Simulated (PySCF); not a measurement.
Does the answer move with the share of exact exchange?

Borole, C₄H₅B.
SMILES: `B1C=CC=C1`

PySCF, def2-SVPD basis, density fitting, gas phase, PBE0-D3(BJ)/def2-SVP geometry; singlet excitations by full TDDFT with frozen cores, triplets by Tamm–Dancoff TDDFT and ionisation energies by ΔSCF, from the lowest of the holes tried. One functional is left out:

```tsv
functional	exact exchange (%)	HOMO energy (eV)	LUMO energy (eV)	lowest singlet excitation (eV)	lowest triplet excitation (eV)	dipole moment (D)	mean polarisability (au)	vertical ionisation energy (eV)
LDA	0	-5.90	-4.20	2.10	1.40	1.101	57.9	9.11
PBE	0	-5.70	-3.94	2.16	1.34	1.078	57.4	8.83
PBE0	25	-6.68	-2.96	2.39	1.36	1.044	56.1	8.78
BHandHLYP	50	-7.47	-1.85	2.56	1.40	1.001	55.5	8.56
```

Predict the row of B3LYP (20 % exact exchange) by straight lines through the other rows, and check it.

| property | line | computed | computed − line | PBE0 (25 %), for comparison |
| --- | --- | --- | --- | --- |
| HOMO energy (eV) | -6.48 | -6.45 | +0.03 | -6.68 |
| LUMO energy (eV) | -3.18 | -3.14 | +0.04 | -2.96 |
| lowest singlet excitation (eV) | 2.31 | 2.33 | +0.02 | 2.39 |
| lowest triplet excitation (eV) | 1.38 | 1.40 | +0.02 | 1.36 |
| dipole moment (D) | 1.054 | 1.027 | -0.027 | 1.044 |
| mean polarisability (au) | 56.7 | 56.7 | 0.0 | 56.1 |
| vertical ionisation energy (eV) | 8.81 | 8.78 | -0.03 | 8.78 |

Wall time of the runs with 10 atoms in the input: TDDFT PBE0/def2-SVPD, 16 s; TDDFT LDA/def2-SVPD, 37 s; TDDFT B3LYP/def2-SVPD, 49 s; TDDFT PBE/def2-SVPD, 58 s; TDDFT BHandHLYP/def2-SVPD, 58 s. They ran on one thread (processor not recorded). The times give a sense of scale, and aren't a controlled comparison.
